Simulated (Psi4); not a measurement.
# CAM-B3LYP/6-31G(d) (spherical functions, sweep point 4) run of NO2F (SMILES O=[N+]([O-])F)

What is the vertical singlet–triplet gap of NO2F at CAM-B3LYP/6-31G* (spherical functions, sweep point 4)? 

The results are computed with Psi4 1.11.

**1. The structure to begin with**

The species is NO2F (4 atoms), meant as a singlet with charge 0. As SMILES, `O=[N+]([O-])F`. The shape is that of a PBE0-D4/def2-TZVP optimisation.

Bond lengths: O1–N2 1.170 Å, N2–O3 1.170 Å, N2–F4 1.442 Å. Angles: O1–N2–O3 135.6°, O1–N2–F4 112.2°, O3–N2–F4 112.2°.

**2. A single-point energy at CAM-B3LYP/6-31G(d) (spherical functions, sweep point 4)**

File fno2.dat:

```
memory 1600 mb

molecule molecule1 {
  0 1
  O      0.188290     0.469930     1.120250
  N      0.079720    -0.071800     0.089140
  O      0.476580    -1.068680    -0.376880
  F     -0.744590     0.670550    -0.832510
  symmetry c1
}

set {
  basis 6-31G*
  puream true
  scf_type pk
  dft_radial_points 99
  dft_spherical_points 590
}

energy('cam-b3lyp')
print_variables()
```

Run with:

```
$ psi4 -i fno2.dat -o fno2.out -n 1
```

fno2.out:

```text
[...]
  Running in c1 symmetry.
[...]
  Nuclear repulsion =  124.476506262533732
[...]
  Multiplicity = 1
[...]
  Nalpha       = 16
  Nbeta        = 16
[...]
    Number of basis functions: 56
[...]
   @RKS iter   1:  -304.57593186546114   -1.90669e-02   1.38613e-02 DIIS/ADIIS
[...]
   @RKS iter   8:  -304.78185723444244   -1.62603e-07   7.44756e-07 DIIS
[...]
    Orbital Energies [Eh]
    ---------------------
    Doubly Occupied:
       1A    -24.813142     2A    -19.332121     3A    -19.332022
       4A    -14.764971     5A     -1.444446     6A     -1.280295
       7A     -1.257424     8A     -0.783354     9A     -0.705294
      10A     -0.695981    11A     -0.656373    12A     -0.525341
      13A     -0.504528    14A     -0.465175    15A     -0.447102
      16A     -0.424038
[...]
  @RKS Final Energy:  -304.78185723444244
   => Energetics <=
    Nuclear Repulsion Energy =            124.4765062625337322
    One-Electron Energy =                -666.1074237153765125
    Two-Electron Energy =                 262.3678495780134767
    DFT Exchange-Correlation Energy =     -25.5187893596131019
    Empirical Dispersion Energy =           0.0000000000000000
    VV10 Nonlocal Energy =                  0.0000000000000000
    Total Energy =                       -304.7818572344424410
[...]
 Multipole Moments:
 ------------------------------------------------------------------------------------
     Multipole            Electronic (a.u.)      Nuclear  (a.u.)        Total (a.u.)
 ------------------------------------------------------------------------------------
 L = 1.  Multiply by 2.5417464519 to convert [e a0] to [Debye]
 Dipole X            :         -0.6429357            0.6708565            0.0279208
 Dipole Y            :          0.5789828           -0.6041481           -0.0251654
 Dipole Z            :         -0.7188626            0.7500699            0.0312074
 Magnitude           :                                                    0.0488545
[...]
```

Wall time 7.5 s (1 thread of Intel Xeon at 2.70GHz, shared host); peak memory 0.57 GiB.

**3. The triplet, same level**

File input.inp:

```
memory 1600 mb

molecule {
  0 3
  O      0.188290     0.469930     1.120250
  N      0.079720    -0.071800     0.089140
  O      0.476580    -1.068680    -0.376880
  F     -0.744590     0.670550    -0.832510
  symmetry c1
}

set {
  basis 6-31G*
  reference uks
  puream true
  scf_type pk
  dft_radial_points 99
  dft_spherical_points 590
  maxiter 100
}

E, wfn = energy('cam-b3lyp', return_wfn=True)
print_variables()
```

Run with:

```
$ psi4 input.inp input.out -n 1
```

input.out:

```text
[...]
  Running in c1 symmetry.
[...]
  Nuclear repulsion =  124.476506262533732
[...]
  Multiplicity = 3
[...]
  Nalpha       = 17
  Nbeta        = 15
[...]
    Number of basis functions: 56
[...]
   @UKS iter   1:  -304.51719451700041    3.96704e-02   8.72195e-03 DIIS/ADIIS
[...]
   @UKS iter  10:  -304.61007375925152   -1.46077e-08   7.32643e-07 DIIS
[...]
   @S^2 Observed:                2.022505290E+00
[...]
    Orbital Energies [Eh]
    ---------------------
    Alpha Occupied:
       1A    -24.809877     2A    -19.358265     3A    -19.358176
       4A    -14.664466     5A     -1.443581     6A     -1.277185
       7A     -1.272534     8A     -0.788688     9A     -0.714966
      10A     -0.712340    11A     -0.672148    12A     -0.543578
      13A     -0.507927    14A     -0.499943    15A     -0.495956
      16A     -0.475220    17A     -0.253036
    Alpha Virtual:
      18A      0.056949    19A      0.285606    20A      0.487657
      21A      0.666699    22A      0.672822    23A      0.684019
      24A      0.726008    25A      0.853634    26A      0.887693
[...]
  @UKS Final Energy:  -304.61007375925152
   => Energetics <=
    Nuclear Repulsion Energy =            124.4765062625337322
    One-Electron Energy =                -666.1677015071920778
    Two-Electron Energy =                 262.6438024085804273
    DFT Exchange-Correlation Energy =     -25.5626809231735770
    Empirical Dispersion Energy =           0.0000000000000000
    VV10 Nonlocal Energy =                  0.0000000000000000
    Total Energy =                       -304.6100737592515202
[...]
 Multipole Moments:
 ------------------------------------------------------------------------------------
     Multipole            Electronic (a.u.)      Nuclear  (a.u.)        Total (a.u.)
 ------------------------------------------------------------------------------------
 L = 1.  Multiply by 2.5417464519 to convert [e a0] to [Debye]
 Dipole X            :         -0.6023496            0.6708565            0.0685069
 Dipole Y            :          0.5425078           -0.6041481           -0.0616403
 Dipole Z            :         -0.6734004            0.7500699            0.0766695
 Magnitude           :                                                    0.1198789
[...]
```

Wall time 11 s (1 thread of Intel Xeon at 2.70GHz, shared host); peak memory 0.57 GiB.

**4. What came out**

Level: CAM-B3LYP/6-31G* (spherical functions, sweep point 4).

| quantity | value |
| --- | --- |
| singlet: total energy | -304.78186 Eh |
| singlet: dipole moment | 0.12 D |
| singlet: HOMO energy | -11.54 eV |
| singlet: LUMO energy | -0.92 eV |
| singlet: HOMO–LUMO gap | 10.62 eV |
| triplet: total energy | -304.61007 Eh |
| triplet: dipole moment | 0.30 D |
| triplet: HOMO energy (highest over α and β) | -6.89 eV |
| triplet: LUMO energy (lowest over α and β) | -5.61 eV |
| triplet: ⟨S²⟩ | 2.023 |
| vertical energy of the triplet above the singlet | 4.674 eV |

At this shape the triplet lies 4.67 eV (108 kcal/mol) above the singlet.
